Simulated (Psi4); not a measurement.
# C3H6O (cyclopropanol) at DSD-PBEP86/6-31G(d) (density fitting for correlation, spherical functions)

What is the energy change on altering one bond length of C3H6O (cyclopropanol) at DSD-PBEP86/6-31G* (density fitting for correlation, spherical functions)? Input form: a QCSchema input.

Program for the calculation: Psi4 1.11.

7 further runs of the same task are left out: 6 that didn't finish, 1 set aside as unsound or not needed.

## 1. The structure to begin with

C3H6O has 10 atoms, charge 0, and is taken as a singlet. SMILES: `OC1CC1`. Geometry: relaxed at PBE0-D4/def2-TZVP. This is one conformer, not always the lowest.

Bond lengths: O1–C2 1.393 Å, C2–C3 1.496 Å, C2–C4 1.484 Å, C3–C4 1.506 Å, O1–H5 0.961 Å, C2–H6 1.088 Å, C3–H7 1.083 Å, C3–H8 1.083 Å, C4–H9 1.082 Å, C4–H10 1.083 Å. Some angles: O1–C2–C3 119.4°, O1–C2–C4 116.1°, C3–C2–C4 60.7°, C2–C3–C4 59.2°, C2–C4–C3 60.0°, O1–C2–H6 114.9°, C3–C2–H6 117.6°, C4–C2–H6 117.5°, C2–O1–H5 108.1°, C2–C3–H7 118.7°.

## 2. The energy at DSD-PBEP86/6-31G(d) (density fitting for correlation, spherical functions)

Contents of job.json:

```json
{
 "schema_name": "qcschema_input",
 "schema_version": 1,
 "molecule": {
  "schema_name": "qcschema_molecule",
  "schema_version": 2,
  "symbols": ["O", "C", "C", "C", "H", "H", "H", "H", "H", "H"],
  "geometry": [-1.19001723, 1.9361189, -2.32186869, -1.04210837, 0.67648416, -0.01553355, 0.34886234, -1.77981965, 0.13577682, 1.48821601, 0.60588399, 1.19030069, -2.3867241, 1.05936157, -3.36936278, -2.67324437, 0.92366034, 1.21195695, -0.32270853, -3.21211867, 1.4344722, 1.14963379, -2.49203853, -1.60800575, 1.61467649, 0.82887167, 3.21973427, 3.01341397, 1.45357734, 0.12254874],
  "molecular_charge": 0,
  "molecular_multiplicity": 1,
  "fix_symmetry": "c1"
 },
 "driver": "energy",
 "model": {
  "method": "dsd-pbep86",
  "basis": "6-31G*"
 },
 "keywords": {
  "puream": true,
  "e_convergence": 1e-09,
  "d_convergence": 1e-08,
  "scf_type": "pk",
  "dft_radial_points": 99,
  "dft_spherical_points": 590,
  "num_frozen_docc": 4
 }
}
```

Started as:

```sh
$ psi4 --qcschema job.json -n 1 --memory 2200MB
```

stdout:

```text
[...]
  Running in c1 symmetry.
[...]
  Nuclear repulsion =  124.895450674155171
[...]
  Multiplicity = 1
[...]
  Nalpha       = 16
  Nbeta        = 16
[...]
    Number of basis functions: 68
[...]
   @RKS iter   1:  -192.26051749068463   -3.04676e-01   7.07936e-03 DIIS/ADIIS
[...]
   @RKS iter  11:  -192.37686137102003   -2.84217e-12   4.88625e-09 DIIS
[...]
    Orbital Energies [Eh]
    ---------------------
    Doubly Occupied:
       1A    -20.063814     2A    -10.906882     3A    -10.851571
       4A    -10.849816     5A     -1.254984     6A     -1.034946
       7A     -0.756133     8A     -0.738899     9A     -0.649691
      10A     -0.600179    11A     -0.553347    12A     -0.497028
      13A     -0.464819    14A     -0.442954    15A     -0.372807
      16A     -0.354147
[...]
  @RKS Final Energy:  -192.37686137102003
   => Energetics <=
    Nuclear Repulsion Energy =            124.8954506741551711
    One-Electron Energy =                -508.2202271534251850
    Two-Electron Energy =                 198.6944959340459604
    DFT Exchange-Correlation Energy =      -7.7465808257959941
    Empirical Dispersion Energy =           0.0000000000000000
    VV10 Nonlocal Energy =                  0.0000000000000000
    Total Energy =                       -192.3768613710200270
[...]
 Multipole Moments:
 ------------------------------------------------------------------------------------
     Multipole            Electronic (a.u.)      Nuclear  (a.u.)        Total (a.u.)
 ------------------------------------------------------------------------------------
 L = 1.  Multiply by 2.5417464519 to convert [e a0] to [Debye]
 Dipole X            :         -1.0096302            0.6598380           -0.3497922
 Dipole Y            :          1.3704047           -1.9174560           -0.5470513
 Dipole Z            :         -1.4546489            1.5424705            0.0878216
 Magnitude           :                                                    0.6552345
[...]
```

The result, in JSON:

```text
{
 "driver": "energy",
 "model": {
  "method": "dsd-pbep86",
  "basis": "6-31G*"
 },
 "success": true,
 "return_result": -192.67217016108282,
 "properties": {
  "calcinfo_nbasis": 68,
  "calcinfo_nmo": 68,
  "calcinfo_nalpha": 16,
  "calcinfo_nbeta": 16,
  "calcinfo_natom": 10,
  "nuclear_repulsion_energy": 124.89545067415516,
  "return_energy": -192.67217016108282,
  "scf_one_electron_energy": -508.2202271534252,
  "scf_two_electron_energy": 198.69449593404596,
  "scf_xc_energy": -7.746580825795994,
  "scf_dipole_moment": [-0.34979220417865964, -0.5470512651547834, 0.08782157445422767],
  "scf_total_energy": -192.37686137102003,
  "scf_iterations": 11
 }
}
```

Run time: 9.9 s. Hardware: 1 thread of Intel Xeon 6975P-C (Granite Rapids), shared host; peak memory 1.3 GiB.

## 3. The distorted shape

Contents of job.json:

```json
{
 "schema_name": "qcschema_input",
 "schema_version": 1,
 "molecule": {
  "schema_name": "qcschema_molecule",
  "schema_version": 2,
  "symbols": ["O", "C", "C", "C", "H", "H", "H", "H", "H", "H"],
  "geometry": [-0.94531471, 1.89903681, -2.50601684, -0.79740584, 0.63940206, -0.19968169, 0.59356487, -1.81690175, -0.04837132, 1.73291854, 0.56880189, 1.00615255, -2.14202157, 1.02227947, -3.55351092, -2.67324437, 0.92366034, 1.21195695, -0.078006, -3.24920077, 1.25032406, 1.39433631, -2.52912063, -1.7921539, 1.85937901, 0.79178958, 3.03558613, 3.2581165, 1.41649524, -0.0615994],
  "molecular_charge": 0,
  "molecular_multiplicity": 1,
  "fix_symmetry": "c1"
 },
 "driver": "energy",
 "model": {
  "method": "dsd-pbep86",
  "basis": "6-31G*"
 },
 "keywords": {
  "puream": true,
  "e_convergence": 1e-09,
  "d_convergence": 1e-08,
  "scf_type": "pk",
  "dft_radial_points": 99,
  "dft_spherical_points": 590,
  "num_frozen_docc": 4
 }
}
```

Started as:

```sh
$ psi4 --qcschema job.json -n 1 --memory 2200MB
```

stdout:

```text
[...]
  Running in c1 symmetry.
[...]
  Nuclear repulsion =  124.194797129190306
[...]
  Multiplicity = 1
[...]
  Nalpha       = 16
  Nbeta        = 16
[...]
    Number of basis functions: 68
[...]
   @RKS iter   1:  -192.24173104730573   -3.68208e-01   7.19775e-03 ADIIS/DIIS
[...]
   @RKS iter  11:  -192.36295323816745   -3.52429e-12   5.90571e-09 DIIS
[...]
    Orbital Energies [Eh]
    ---------------------
    Doubly Occupied:
       1A    -20.068203     2A    -10.924662     3A    -10.853947
       4A    -10.851948     5A     -1.257738     6A     -1.035645
       7A     -0.756943     8A     -0.728529     9A     -0.639386
      10A     -0.598629    11A     -0.552439    12A     -0.490990
      13A     -0.466163    14A     -0.442166    15A     -0.371894
      16A     -0.353028
[...]
  @RKS Final Energy:  -192.36295323816745
   => Energetics <=
    Nuclear Repulsion Energy =            124.1947971291903059
    One-Electron Energy =                -506.8016546032312704
    Two-Electron Energy =                 197.9744223278119932
    DFT Exchange-Correlation Energy =      -7.7305180919384728
    Empirical Dispersion Energy =           0.0000000000000000
    VV10 Nonlocal Energy =                  0.0000000000000000
    Total Energy =                       -192.3629532381674494
[...]
 Multipole Moments:
 ------------------------------------------------------------------------------------
     Multipole            Electronic (a.u.)      Nuclear  (a.u.)        Total (a.u.)
 ------------------------------------------------------------------------------------
 L = 1.  Multiply by 2.5417464519 to convert [e a0] to [Debye]
 Dipole X            :         -0.8365015            0.5511021           -0.2853994
 Dipole Y            :          1.3392561           -1.9009782           -0.5617221
 Dipole Z            :         -1.5771268            1.6242985            0.0471717
 Magnitude           :                                                    0.6318305
[...]
```

The result, in JSON:

```text
{
 "driver": "energy",
 "model": {
  "method": "dsd-pbep86",
  "basis": "6-31G*"
 },
 "success": true,
 "return_result": -192.66017259142635,
 "properties": {
  "calcinfo_nbasis": 68,
  "calcinfo_nmo": 68,
  "calcinfo_nalpha": 16,
  "calcinfo_nbeta": 16,
  "calcinfo_natom": 10,
  "nuclear_repulsion_energy": 124.1947971291903,
  "return_energy": -192.66017259142635,
  "scf_one_electron_energy": -506.80165460323127,
  "scf_two_electron_energy": 197.974422327812,
  "scf_xc_energy": -7.730518091938473,
  "scf_dipole_moment": [-0.2853994447285141, -0.5617221074120151, 0.04717169571762714],
  "scf_total_energy": -192.36295323816745,
  "scf_iterations": 11
 }
}
```

It took 9.6 s on 1 thread of Intel Xeon 6975P-C (Granite Rapids), shared host; peak memory 1.3 GiB.

## 4. What came out

At DSD-PBEP86/6-31G* (density fitting for correlation, spherical functions), 4 core orbitals frozen:

```
                                                         quantity          value
                                        first shape: total energy  -192.67217 Eh
                   first shape: HOMO energy (SCF part's orbitals)       -9.64 eV
                   first shape: LUMO energy (SCF part's orbitals)        4.95 eV
                 first shape: HOMO–LUMO gap (SCF part's orbitals)       14.58 eV
                                    distorted shape: total energy  -192.66017 Eh
               distorted shape: HOMO energy (SCF part's orbitals)       -9.61 eV
               distorted shape: LUMO energy (SCF part's orbitals)        4.68 eV
             distorted shape: HOMO–LUMO gap (SCF part's orbitals)       14.29 eV
energy change with the C2–H6 bond stretched from 1.088 to 1.251 Å       0.326 eV
```

**Reading.** With the C2–H6 bond stretched from 1.088 to 1.251 Å the energy rises by 0.33 eV (7.5 kcal/mol). The first shape isn't relaxed at this level, so the change isn't measured from a minimum.
